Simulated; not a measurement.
Results of r²SCAN+rVV10 (PAW) for 1T (CdI2-type) PdTe₂.

Numerical settings: plane-wave cutoff 560 eV, 18×18×12 k mesh (along the axes of the cell as run), Fermi–Dirac smearing 0.05 eV, scalar-relativistic PAW data made under PBE.

Cell (relaxed at this level):

Space group P-3m1 (No. 164); a = 4.0513 Å, b = 4.0513 Å, c = 5.1637 Å, α = 90.00°, β = 90.00°, γ = 120.00°

```tsv
atom	site	symmetry	x	y	z
Te	2d	3m.	0.3333	0.6667	0.2658
Pd	1a	-3m.	0.0000	0.0000	0.0000
```

**Question.** Give the computed bulk modulus B0 and pressure derivative B′ of the bulk modulus.

**Answer.** 
- bulk modulus B0 = 59.5 GPa
- pressure derivative B′ of the bulk modulus = 8.6

The run finds no gap.

Note: the bulk modulus comes from volumes at which shape and atoms were relaxed.

Spin–orbit coupling is not included; it can open a gap where bands touch, and shift volumes and moduli.

The computed numbers hold no vibrational or temperature effects.

Cost on a shared machine: about 70 core-minutes (a rough figure).

The program is a first-principles code.
